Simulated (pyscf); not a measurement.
Four-centre exchange: HO–SiH₃ (SMILES O[SiH3]) + HO–In(OH)–OH (SMILES [OH][In]([OH])[OH]) → HO–In(OH)–O–SiH₃ (SMILES [OH][In]([OH])[O][SiH3]) + H₂O (SMILES O)

Gas phase, singlet surface, charge 0. Bonds broken: O1–H5, In2–O8. Bonds formed: O1–In2, H5–O8. PySCF, gas phase, ωB97X-D3(BJ)/def2-SVP geometries.

Transition state (Å):

```xyz
13

O      0.1069     1.2340     0.7291
In    -1.0478     0.2172    -0.8314
O     -1.2712    -1.6342    -0.1472
O     -2.4170     1.3103    -1.7608
H      0.8738     0.9995    -0.1092
H     -2.1709    -1.9680    -0.2422
H     -2.0721     2.1724    -2.0229
O      1.0002     0.5586    -1.3124
Si     0.2292     0.8762     2.3596
H      1.5588    -0.2223    -1.4098
H     -1.1433     0.6372     2.8853
H      1.0699    -0.3381     2.5674
H      0.8470     2.0214     3.0852
```

One imaginary mode, 776i cm⁻¹; descent along it reached the two sides named, in the forms told below.

```
bond    change  reactant side (Å)  saddle  product side
------  ------  -----------------  ------  ------------
O1–H5   breaks              0.982   1.160         2.039
In2–O8  breaks              2.028   2.131         2.301
O1–In2   forms              2.276   2.191         2.030
H5–O8    forms              2.005   1.288         0.979
```

Electronic energies relative to the separated reactants (kJ/mol):

```
level                   barrier  reaction energy  reverse barrier
----------------------  -------  ---------------  ---------------
ωB97X-D3(BJ)/def2-TZVP    -67.4            -24.4            -43.0
PBE/def2-TZVP             -51.6            -11.1            -40.5
r²SCAN/def2-TZVP          -65.6            -16.2            -49.4
B3LYP-D3(BJ)/def2-TZVP    -57.9            -18.5            -39.3
PBE0-D3(BJ)/def2-TZVP     -63.0            -18.5            -44.5
M06-2X/def2-TZVP          -72.8            -19.8            -53.0
ωB97M-D3(BJ)/def2-TZVP    -55.3            -17.5            -37.8
HF/def2-TZVP              -18.4            -23.5              5.1
```

With ωB97M-D3(BJ)/def2-TZVP energies and thermal terms (ideal gas, 1 atm, RRHO with modes under 100 cm⁻¹ raised to 100, one conformer, R ln 2 for chiral ones without a mode under 150 cm⁻¹), in kJ/mol:

```
T (K)    ΔH‡    ΔG‡     ΔH     ΔG
-----  -----  -----  -----  -----
298    -59.7   -6.9  -15.6   -9.2
600    -58.8   46.3  -15.6   -2.9
900    -56.5   98.4  -16.0   +3.5
1200   -53.5  149.6  -16.3  +10.1
```

On the reactant side the descent ends in an adduct with a In–O contact, 85.6 kJ/mol under the separated species and 18.2 kJ/mol under the saddle at ωB97X-D3(BJ)/def2-TZVP. On the product side the descent ends in an adduct with a In–O contact, 86.3 kJ/mol under the separated species and 43.3 kJ/mol under the saddle at ωB97X-D3(BJ)/def2-TZVP. At ωB97X-D3(BJ), PBE, r²SCAN, B3LYP-D3(BJ), PBE0-D3(BJ), M06-2X, ωB97M-D3(BJ), HF the saddle lies under the separated reactants, which points to a path from their complex (located at ωB97X-D3(BJ) alone). At ωB97X-D3(BJ), PBE, r²SCAN, B3LYP-D3(BJ), PBE0-D3(BJ), M06-2X, ωB97M-D3(BJ) the saddle lies under the separated products, which points to a path from their complex (located at ωB97X-D3(BJ) alone). What is counted as formed (In–O) is already present as a longer contact in the reactant adduct; forming that adduct is a step of its own. What is counted as broken (In–O) persists as a longer contact in the product adduct; parting that adduct is a step of its own. One saddle was located; it need not be the lowest between these sides. Elements past Kr carry the def2 core potentials, without spin-orbit coupling.
